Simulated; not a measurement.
# Molecular dynamics of BClFH3

Input file:

```yaml
crystal:
  periodic: [false, false, false]
  atoms:
    - { symbol: B, position_ang: [0.010596, -0.178664, 0.031421] }
    - { symbol: F, position_ang: [0.004757, 0.142858, 1.538504] }
    - { symbol: H, position_ang: [1.056033, 0.101675, -0.460794] }
    - { symbol: H, position_ang: [-1.053812, 0.033407, -0.454274] }
    - { symbol: Cl, position_ang: [0.07623, -2.156918, 0.538928] }
    - { symbol: H, position_ang: [0.043496, -1.057057, 1.617816] }
basis:
  gaussian: { orbitals: "6-31G*" }
hamiltonian:
  xc: r2scan
md:
  timestep: 0.5
  n_steps: 200
  ensemble: nve
  temperature: 100.0
  initial_velocities: maxwell_boltzmann
  seed: 5562
```

Command:

```bash
$ dft run input.yaml --threads 1 --pin off --max-ram 2048MiB --backend cpu --events-out ev --progress --plain --runs-dir out
```

It starts at the highest image of a converged band, a first-order saddle point between two minima.

Output, in part (one step line in 7, the closing report, with atoms numbered from 0):

```
md step     0: t =     0.00 fs  T =   100.0 K  F+E_penalty+E_count = -15961.49998537 eV  E_kin = 0.051704 eV  conserved = -15961.44828137 eV  (24 SCF iters)
md step     7: t =     3.50 fs  T =    64.7 K  F+E_penalty+E_count = -15961.48162426 eV  E_kin = 0.033446 eV  conserved = -15961.44817816 eV  (29 SCF iters)
md step    14: t =     7.00 fs  T =    40.6 K  F+E_penalty+E_count = -15961.46921166 eV  E_kin = 0.021017 eV  conserved = -15961.44819435 eV  (30 SCF iters)
md step    21: t =    10.50 fs  T =    53.3 K  F+E_penalty+E_count = -15961.47570029 eV  E_kin = 0.027534 eV  conserved = -15961.44816655 eV  (28 SCF iters)
md step    28: t =    14.00 fs  T =   112.3 K  F+E_penalty+E_count = -15961.50623049 eV  E_kin = 0.058041 eV  conserved = -15961.44818982 eV  (29 SCF iters)
md step    35: t =    17.50 fs  T =   212.8 K  F+E_penalty+E_count = -15961.55820378 eV  E_kin = 0.110038 eV  conserved = -15961.44816590 eV  (26 SCF iters)
md step    42: t =    21.00 fs  T =   385.9 K  F+E_penalty+E_count = -15961.64770702 eV  E_kin = 0.199538 eV  conserved = -15961.44816860 eV  (28 SCF iters)
md step    49: t =    24.50 fs  T =   623.1 K  F+E_penalty+E_count = -15961.77045474 eV  E_kin = 0.322179 eV  conserved = -15961.44827583 eV  (27 SCF iters)
md step    56: t =    28.00 fs  T =   827.9 K  F+E_penalty+E_count = -15961.87635855 eV  E_kin = 0.428063 eV  conserved = -15961.44829564 eV  (28 SCF iters)
md step    63: t =    31.50 fs  T =   971.3 K  F+E_penalty+E_count = -15961.95049601 eV  E_kin = 0.502191 eV  conserved = -15961.44830531 eV  (28 SCF iters)
md step    70: t =    35.00 fs  T =  1103.2 K  F+E_penalty+E_count = -15962.01862972 eV  E_kin = 0.570391 eV  conserved = -15961.44823855 eV  (28 SCF iters)
md step    77: t =    38.50 fs  T =  1237.5 K  F+E_penalty+E_count = -15962.08818629 eV  E_kin = 0.639816 eV  conserved = -15961.44837021 eV  (27 SCF iters)
md step    84: t =    42.00 fs  T =  1243.3 K  F+E_penalty+E_count = -15962.09104169 eV  E_kin = 0.642847 eV  conserved = -15961.44819455 eV  (29 SCF iters)
md step    91: t =    45.50 fs  T =  1274.0 K  F+E_penalty+E_count = -15962.10687455 eV  E_kin = 0.658691 eV  conserved = -15961.44818357 eV  (29 SCF iters)
md step    98: t =    49.00 fs  T =  1374.5 K  F+E_penalty+E_count = -15962.15891141 eV  E_kin = 0.710654 eV  conserved = -15961.44825770 eV  (28 SCF iters)
md step   105: t =    52.50 fs  T =  1442.0 K  F+E_penalty+E_count = -15962.19390349 eV  E_kin = 0.745595 eV  conserved = -15961.44830841 eV  (28 SCF iters)
md step   112: t =    56.00 fs  T =  1421.2 K  F+E_penalty+E_count = -15962.18299682 eV  E_kin = 0.734801 eV  conserved = -15961.44819604 eV  (29 SCF iters)
md step   119: t =    59.50 fs  T =  1445.2 K  F+E_penalty+E_count = -15962.19542431 eV  E_kin = 0.747220 eV  conserved = -15961.44820416 eV  (29 SCF iters)
md step   126: t =    63.00 fs  T =  1511.6 K  F+E_penalty+E_count = -15962.22985204 eV  E_kin = 0.781533 eV  conserved = -15961.44831909 eV  (30 SCF iters)
md step   133: t =    66.50 fs  T =  1487.7 K  F+E_penalty+E_count = -15962.21741922 eV  E_kin = 0.769209 eV  conserved = -15961.44821007 eV  (29 SCF iters)
md step   140: t =    70.00 fs  T =  1470.0 K  F+E_penalty+E_count = -15962.20829301 eV  E_kin = 0.760061 eV  conserved = -15961.44823203 eV  (30 SCF iters)
md step   147: t =    73.50 fs  T =  1480.3 K  F+E_penalty+E_count = -15962.21354378 eV  E_kin = 0.765354 eV  conserved = -15961.44819011 eV  (29 SCF iters)
md step   154: t =    77.00 fs  T =  1495.6 K  F+E_penalty+E_count = -15962.22161365 eV  E_kin = 0.773298 eV  conserved = -15961.44831587 eV  (30 SCF iters)
md step   161: t =    80.50 fs  T =  1457.1 K  F+E_penalty+E_count = -15962.20155888 eV  E_kin = 0.753401 eV  conserved = -15961.44815760 eV  (29 SCF iters)
md step   168: t =    84.00 fs  T =  1477.0 K  F+E_penalty+E_count = -15962.21195380 eV  E_kin = 0.763689 eV  conserved = -15961.44826489 eV  (29 SCF iters)
md step   175: t =    87.50 fs  T =  1478.0 K  F+E_penalty+E_count = -15962.21247028 eV  E_kin = 0.764184 eV  conserved = -15961.44828604 eV  (30 SCF iters)
md step   182: t =    91.00 fs  T =  1431.7 K  F+E_penalty+E_count = -15962.18839433 eV  E_kin = 0.740226 eV  conserved = -15961.44816881 eV  (30 SCF iters)
md step   189: t =    94.50 fs  T =  1443.6 K  F+E_penalty+E_count = -15962.19464733 eV  E_kin = 0.746417 eV  conserved = -15961.44823034 eV  (30 SCF iters)
md step   196: t =    98.00 fs  T =  1476.0 K  F+E_penalty+E_count = -15962.21141553 eV  E_kin = 0.763142 eV  conserved = -15961.44827328 eV  (30 SCF iters)
md step   200: t =   100.00 fs  T =  1466.5 K  F+E_penalty+E_count = -15962.20649646 eV  E_kin = 0.758216 eV  conserved = -15961.44828041 eV  (25 SCF iters)
Total energy: -15962.20650290 eV, -586.6002694094 hartree
Atom 0 at    -0.030751     0.970278     0.246554 Å, force     0.207059     0.320540     0.356205 eV/Å
Atom 1 at    -0.039029     1.204522     1.559763 Å, force     0.056245    -0.178755    -0.466216 eV/Å
Atom 2 at     1.001773     0.762474    -0.317012 Å, force     0.223291    -0.115556     0.172680 eV/Å
Atom 3 at    -1.047483     1.049159    -0.352926 Å, force    -0.484033    -0.051079    -0.052200 eV/Å
Atom 4 at     0.106608    -3.039599     0.464537 Å, force     0.020391    -0.104279     0.070017 eV/Å
Atom 5 at     0.291761    -4.022260     1.281108 Å, force    -0.022953     0.129129    -0.080486 eV/Å
Dipole moment:     0.047293    -0.294337     0.106852 e Å
```

The run went to its last step. The conserved energy stayed within 0.025 meV per atom of its start (net change 0.00017 meV per atom), so the integration is sound. The system heated up, since it started high on the potential surface and ran downhill. A run of 0.1 ps of so small a system gives no equilibrium averages. The orbitals stay closed-shell, which can raise the energy where a bond breaks towards radicals; this wasn't checked here.

The step under study would form B1–Cl5, F2–H6 and break B1–F2, Cl5–H6. These pairs go: B1–Cl5 2.04 → 4.02 Å, F2–H6 1.20 → 5.24 Å, B1–F2 1.54 → 1.33 Å, Cl5–H6 1.54 → 1.29 Å. In the last frame they stand as before the step (other bonds may differ from the relaxed reactants and products). It ends as BFH2 + ClH. Pairs count as bonded within 1.25 times the sum of covalent radii (0.12 Å more for H–H).

Last frame:

```xyz
6
Properties=species:S:1:pos:R:3
B -0.031 0.970 0.247
F -0.039 1.204 1.560
H 1.002 0.762 -0.317
H -1.048 1.049 -0.353
Cl 0.107 -3.040 0.465
H 0.292 -4.022 1.281
```

The run took 5.8 min on 1 thread of Arm Neoverse V2, on a shared host, peak memory 0.1 GiB.
